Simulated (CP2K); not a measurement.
**SiF2 (SMILES F[Si]F): HF/def2-TZVP**

What is the vertical ionisation energy of SiF2 at HF/def2-TZVP? 

The calculation is run with CP2K 2026.2.

## Step 1: The molecule

The species is SiF2 (3 atoms), meant as a singlet with charge 0. SMILES: `F[Si]F`. The coordinates come from a PBE0-D4/def2-TZVP relaxation.

Bond lengths: F1–Si2 1.602 Å, Si2–F3 1.602 Å. Angles: F1–Si2–F3 100.6°.

## Step 2: The energy at HF/def2-TZVP

Contents of job.inp:

```
&GLOBAL
  PROJECT job
  RUN_TYPE ENERGY
  PRINT_LEVEL MEDIUM
&END GLOBAL

&FORCE_EVAL
  METHOD QS
  &DFT
    BASIS_SET_FILE_NAME ./def2_tzvp.basis
    POTENTIAL_FILE_NAME POTENTIAL
    # Quickstep
    &QS
      METHOD GAPW
      EPS_DEFAULT 1.0E-10
    &END QS
    &MGRID
      CUTOFF 280
      REL_CUTOFF 50
      NGRIDS 4
    &END MGRID
    # cluster boundary conditions
    &POISSON
      PERIODIC NONE
      POISSON_SOLVER MULTIPOLE
    &END POISSON
    # SCF settings
    &SCF
      SCF_GUESS ATOMIC
      EPS_SCF 1.0E-07
      MAX_SCF 100
      ADDED_MOS 10
      &DIAGONALIZATION
        ALGORITHM STANDARD
      &END DIAGONALIZATION
      &MIXING
        METHOD DIRECT_P_MIXING
        ALPHA 0.4
      &END MIXING
    &END SCF
    # exchange and correlation
    &XC
      &XC_FUNCTIONAL NONE
      &END XC_FUNCTIONAL
      &HF
        FRACTION 1
        &SCREENING
          EPS_SCHWARZ 1.0E-10
        &END SCREENING
        &MEMORY
          MAX_MEMORY 1050
        &END MEMORY
      &END HF
    &END XC
    &PRINT
      &MOMENTS
        PERIODIC F
        REFERENCE COM
        MAX_MOMENT 1
      &END MOMENTS
      &MO ON
        ENERGIES T
        OCCUPATION_NUMBERS T
        NDIGITS 6
        &EACH
          QS_SCF 0
        &END EACH
        ADD_LAST NUMERIC
      &END MO
      &LOWDIN ON
      &END LOWDIN
      &HIRSHFELD OFF
      &END HIRSHFELD
    &END PRINT
  &END DFT
  &SUBSYS
    # vacuum box
    &CELL
      ABC 8 9.4 7.6
      PERIODIC NONE
    &END CELL
    &COORD
      F      0.166300     1.246800     0.229400
      Si    -0.594900    -0.046400    -0.330100
      F      0.428600    -1.200400     0.100700
    &END COORD
    &TOPOLOGY
      &CENTER_COORDINATES
      &END CENTER_COORDINATES
    &END TOPOLOGY
    &KIND F
      BASIS_SET def2-TZVP
      POTENTIAL ALL
      LEBEDEV_GRID 194
      RADIAL_GRID 100
    &END KIND
    &KIND Si
      BASIS_SET def2-TZVP
      POTENTIAL ALL
      LEBEDEV_GRID 194
      RADIAL_GRID 100
    &END KIND
  &END SUBSYS
&END FORCE_EVAL
```

Run with:

```
OMP_NUM_THREADS=1 cp2k.psmp -i job.inp > job.out 2>&1
```

The log of the run:

```text
CP2K| version string:                                       CP2K version 2026.2
[...]
 GLOBAL| Method name                                                        CP2K
[...]
 GLOBAL| Run type                                                         ENERGY
[...]
 DFT| Spin restricted Kohn-Sham (RKS) calculation                            RKS
 DFT| Multiplicity                                                             1
[...]
 DFT| Charge                                                                   0
[...]
 QS| Method:                                                                GAPW
[...]
 QS| Density cutoff [a.u.]:                                                140.0
[...]
 QS| Relative density cutoff [a.u.]:                                        25.0
[...]
                             - Atoms:                                          3
[...]
                             - Spherical basis functions:                     99
[...]
 Number of electrons:                                                         32
[...]
     1 P_Mix/Diag. 0.40E+00    5.1     0.37292706      -487.9094708368 -4.88E+02
[...]
    16 DIIS/Diag.  0.11E-06    0.4     0.00000003      -488.0103694952  0.00E+00
  *** SCF run converged in    16 steps ***
[...]
  Overlap energy of the core charge distribution:               0.00000006045143
  Self energy of the core charge distribution:               -334.78718661432390
  Core Hamiltonian energy:                                   -171.27330318831034
  Hartree energy:                                              47.16363392786914
  Exchange-correlation energy:                                  0.00000000000000
  Hartree-Fock Exchange energy:                               -40.62605360502849
[...]
                     Mulliken Population Analysis
 #  Atom  Element  Kind  Atomic population                           Net charge
       1     F        1          9.374955                             -0.374955
       2     Si       2         13.250373                              0.749627
       3     F        1          9.374672                             -0.374672
 # Total charge                             32.000000                  0.000000
[...]
  Dipole moment [Debye]
    X= -0.1041703E+01 Y= -0.8564989E-01 Z= -0.5722639E+00  Total=      1.1916239
 ENERGY| Total FORCE_EVAL ( QS ) energy [hartree]           -488.010369495194141
[...]
```

Wall time 13 s (1 thread of Intel Xeon Platinum 8488C (Sapphire Rapids), shared host); peak memory 0.48 GiB.

## Step 3: The doublet cation

Contents of qs.inp:

```
&GLOBAL
  PROJECT qs
  RUN_TYPE ENERGY
  PRINT_LEVEL MEDIUM
&END GLOBAL

&FORCE_EVAL
  METHOD Quickstep
  &DFT
    BASIS_SET_FILE_NAME ./def2_tzvp.basis
    POTENTIAL_FILE_NAME POTENTIAL
    CHARGE 1
    MULTIPLICITY 2
    LSD T
    &QS
      METHOD GAPW
      EPS_DEFAULT 1.0E-10
    &END QS
    &MGRID
      CUTOFF 280
      REL_CUTOFF 50
      NGRIDS 4
    &END MGRID
    &POISSON
      PERIODIC NONE
      POISSON_SOLVER MULTIPOLE
    &END POISSON
    &SCF
      SCF_GUESS ATOMIC
      EPS_SCF 1.0E-06
      MAX_SCF 50
      &OT ON
        MINIMIZER DIIS
        PRECONDITIONER FULL_ALL
      &END OT
      &OUTER_SCF
        EPS_SCF 1.0E-06
        MAX_SCF 5
      &END OUTER_SCF
    &END SCF
    &XC
      &XC_FUNCTIONAL NONE
      &END XC_FUNCTIONAL
      &HF
        FRACTION 1
        &SCREENING
          EPS_SCHWARZ 1.0E-10
          SCREEN_ON_INITIAL_P F
        &END SCREENING
        &INTERACTION_POTENTIAL
          POTENTIAL_TYPE COULOMB
        &END INTERACTION_POTENTIAL
        &MEMORY
          MAX_MEMORY 1050
        &END MEMORY
      &END HF
    &END XC
    &PRINT
      &MOMENTS
        PERIODIC F
        REFERENCE COM
        MAX_MOMENT 1
      &END MOMENTS
      &MO_CUBES
        NLUMO 5
        NHOMO -1
        WRITE_CUBE F
      &END MO_CUBES
      &LOWDIN ON
      &END LOWDIN
      &HIRSHFELD OFF
      &END HIRSHFELD
    &END PRINT
  &END DFT
  &SUBSYS
    &CELL
      ABC [angstrom] 8 9.4 7.6
      PERIODIC NONE
    &END CELL
    &COORD
      F      4.249450     5.923600     4.079750
      Si     3.488250     4.630400     3.520250
      F      4.511750     3.476400     3.951050
    &END COORD
    &KIND F
      BASIS_SET def2-TZVP
      POTENTIAL ALL
      LEBEDEV_GRID 194
      RADIAL_GRID 100
    &END KIND
    &KIND Si
      BASIS_SET def2-TZVP
      POTENTIAL ALL
      LEBEDEV_GRID 194
      RADIAL_GRID 100
    &END KIND
  &END SUBSYS
&END FORCE_EVAL
```

Run with:

```
OMP_NUM_THREADS=1 cp2k.psmp -i qs.inp -o qs.out
```

The log of the run, cut to the lines that bear on the results:

```text
CP2K| version string:                                       CP2K version 2026.2
[...]
 GLOBAL| Method name                                                        CP2K
[...]
 GLOBAL| Run type                                                         ENERGY
[...]
 DFT| Spin unrestricted (spin-polarized) Kohn-Sham calculation               UKS
 DFT| Multiplicity                                                             2
[...]
 DFT| Charge                                                                   1
[...]
 QS| Method:                                                                GAPW
[...]
 QS| Density cutoff [a.u.]:                                                140.0
[...]
 QS| Relative density cutoff [a.u.]:                                        25.0
[...]
                             - Atoms:                                          3
[...]
                             - Spherical basis functions:                     99
[...]
 Number of electrons:                                                         16
[...]
     1 OT DIIS     0.15E+00    5.3     0.23284763      -459.9835747399 -4.60E+02
[...]
     8 OT DIIS     0.15E+00    0.6     0.00000064      -487.6381950173 -4.55E-09
  *** SCF run converged in     8 steps ***
[...]
  Overlap energy of the core charge distribution:               0.00000006045143
  Self energy of the core charge distribution:               -334.78718661432390
  Core Hamiltonian energy:                                   -171.76047592852376
  Hartree energy:                                              47.80504586457159
  Exchange-correlation energy:                                  0.00000000000000
  Hartree-Fock Exchange energy:                               -40.34217180079118
[...]
                     Mulliken Population Analysis
 #  Atom  Element  Kind  Atomic population (alpha,beta) Net charge  Spin moment
       1     F        1         4.652325     4.577591    -0.229917     0.074734
       2     Si       2         6.695252     5.844495     1.460253     0.850757
       3     F        1         4.652423     4.577913    -0.230336     0.074509
 # Total charge and spin       16.000000    15.000000     1.000000     1.000000
[...]
  Dipole moment [Debye]
    X= -0.4496332E+01 Y= -0.3534535E+00 Z= -0.2497073E+01  Total=      5.1553186
[...]
 HOMO - LUMO gap [eV] :   15.362931
 ENERGY| Total FORCE_EVAL ( QS ) energy [hartree]           -487.638195017252485
[...]
```

Run time: 45 s. Hardware: 1 thread of Intel Xeon Platinum 8488C (Sapphire Rapids), shared host; peak memory 0.5 GiB.

## Step 4: Summary of results

At HF/def2-TZVP:

| quantity | value |
| --- | --- |
| singlet SiF2: total energy | -488.01037 Eh |
| singlet SiF2: dipole moment | 1.19 D |
| singlet SiF2: HOMO energy | -10.97 eV |
| singlet SiF2: LUMO energy | 1.03 eV |
| singlet SiF2: HOMO–LUMO gap | 11.99 eV |
| doublet cation: total energy | -487.63820 Eh |
| doublet cation: HOMO energy (highest over α and β) | -21.81 eV |
| doublet cation: LUMO energy (lowest over α and β) | -9.39 eV |
| doublet cation: ⟨S²⟩ | 0.755 |
| vertical ionisation energy (to the doublet cation) | 10.127 eV |

The vertical ionisation energy comes to 10.13 eV (234 kcal/mol). The negative HOMO energy of the first species, 10.97 eV, lies 0.84 eV above that difference.
